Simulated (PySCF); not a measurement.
Work out the structure from these simulated measurements.

Formula: C5H8O.

* 1H NMR: chemical shifts (computed TMS as zero) by class: 10.95 (1 H), 6.91 (1 H), 2.32 (3 H), 1.74 (3 H) ppm [GIAO PBE/pcSseg-2]
* Dipole: 3.70 D [wB97X-D/def2-SVPD]
* UV, strongest line: among the 10 lowest singlet transitions: S2 at 5.65 eV (219 nm, f = 0.353) [TDDFT wB97X-D/def2-SVPD]
* 13C NMR: chemical shifts (computed TMS as zero) by class: 194.0 (1 C), 156.4 (1 C), 149.9 (1 C), 21.7 (1 C), 15.3 (1 C) ppm [GIAO PBE/pcSseg-2]
* XPS: C1s 290.7, C1s 290.8, C1s 290.8, C1s 291.2, C1s 292.9, O1s 537.3 eV [ΔSCF SCAN, pcX-2 on the ionised atom, pcseg-1 elsewhere, spin-free X2C]
* Rotational structure: rotational constants A, B, C: 5.676, 2.581, 1.814 GHz [PBE0-D3(BJ)/def2-SVP]

Electronic properties: PySCF, gas phase, density fitting. Levels stand in brackets. One conformer (not necessarily the lowest) at the PBE0-D3(BJ)/def2-SVP geometry, without solvent, vibrations or thermal averaging. NMR classes are plain means over equivalent atoms (diastereotopic ones count apart unless rotation or inversion swaps them), as if these changed places fast.

Task: Propose a structure and show how it fits.

Result: Numbering: `[CH3:1]/[CH:2]=[C:3](/[CH3:4])[CH:5]=[O:6]`. Its formula, C5H8O, gives 2 degrees of unsaturation: 0 rings and 2 π bonds in the structure found. 5 carbons fall into 5 classes; from least to most shielded: aldehyde carbon [C5] (194.0 ppm), alkene CH carbon [C2] (156.4 ppm), fully substituted alkene carbon [C3] (149.9 ppm), allylic carbon [C4] (21.7 ppm), allylic carbon [C1] (15.3 ppm). Hydrogen classes from least to most shielded: 1 H on an aldehyde carbon, C5 (10.95 ppm), 1 H on an alkene CH carbon, C2 (6.91 ppm), 3 H on an allylic carbon, C1 (2.32 ppm, a mean of values up to 1.5 ppm apart in this geometry), 3 H on an allylic carbon, C4 (1.74 ppm, a mean of values up to 0.9 ppm apart in this geometry). The core levels belong to: C1s 290.7 eV, fully substituted alkene carbon [C3]; C1s 290.8 eV, allylic carbon [C4]; C1s 290.8 eV, alkene CH carbon [C2]; C1s 291.2 eV, allylic carbon [C1]; C1s 292.9 eV, aldehyde carbon [C5]; O1s 537.3 eV, aldehyde oxygen [O6]. The optimised geometry has point group Cs and is an asymmetric top. Structure: `C(=O)/C(C)=C\C`. Computed isomers that give other values at the same levels: `O=CC1CCC1` (core binding energies: C1s 290.7, C1s 290.9 (×2), C1s 290.9, C1s 293.3, O1s 537.9 eV); `C=C/C=C\CO` (rotational constant A: 11.358 GHz; this holds for the one conformer computed); `C/C=C1\C[C@H]1O` (rotational constant A: 8.650 GHz; this holds for the one conformer computed). The assignments are read from this structure; whether some other isomer fits the data as well wasn't checked.

Conformer computed: `[CH3:1]/[CH:2]=[C:3](/[CH3:4])[CH:5]=[O:6]`: C2–C3–C5–O6 180°.

Timing: 7 timed runs behind this (inputs of 14 atoms) needed 26 to 86 s of wall time each (median 48 s), on one thread (processor not recorded). Of these: PBE0-D3(BJ)/def2-SVP geometry optimisation (3 runs), 26 to 60 s each; PBE/pcSseg-2 NMR shielding, 62 s; TDDFT wB97X-D/def2-SVPD, 86 s. Each time covers all that its run computed.
